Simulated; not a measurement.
Born–Oppenheimer molecular dynamics of AlH6N (8 atoms, charge 0, multiplicity 1). It starts at the highest image of a converged band. Of that band: Neighbouring images differ by up to 1.4 eV, so the band resolves the path poorly. A vibrational analysis at the climbing image gives one clearly imaginary mode, 1225i cm⁻¹: a first-order saddle point.

Computed with RKS B3LYP-D4/cc-pVDZ.

```
ensemble                      : NVE (velocity Verlet)
time step                     : 0.5 fs
steps asked                   : 200
starting velocities drawn for : 300 K
seed                          : 4063
```

First frame:

```xyz
8
Properties=species:S:1:pos:R:3
Al 0.024 -0.347 -0.067
H -0.248 0.063 1.722
H 1.416 0.289 -0.486
H -1.359 -0.105 -0.810
N 0.158 -2.051 0.833
H -0.574 -2.760 0.775
H 1.057 -2.510 0.983
H -0.106 -0.926 1.671
```

**Question.** How far do the bonds stretch over the last three quarters of this one trajectory? (Pairs bonded in most of those frames.)

**Answer.** 
| bond | mean (Å) | spread (Å) | shortest | longest |
| --- | --- | --- | --- | --- |
| Al1–H3 | 1.590 | 0.006 | 1.58 | 1.60 |
| Al1–H4 | 1.590 | 0.010 | 1.57 | 1.61 |
| Al1–N5 | 1.797 | 0.057 | 1.71 | 1.89 |
| H2–H8 | 0.769 | 0.042 | 0.71 | 0.83 |
| N5–H6 | 1.022 | 0.009 | 1.01 | 1.04 |
| N5–H7 | 1.019 | 0.011 | 1.00 | 1.04 |

Mean temperature of the second half: 1019 K. The conserved energy stayed within 0.2 meV per atom of its start (net change 0.11 meV per atom), so the integration is sound. The kinetic energy rose, since the run started high on the potential surface and went downhill. It ends in pieces (AlH4N + H2), so much of that is their flight and rotation, not heat. A run of 0.1 ps of so small a system gives no equilibrium averages. The orbitals stay closed-shell, which can raise the energy where a bond breaks towards radicals; this wasn't checked here.

The run took 5.3 min on 1 thread of Arm Neoverse V1, with other jobs on the host, peak memory 0.11 GiB.
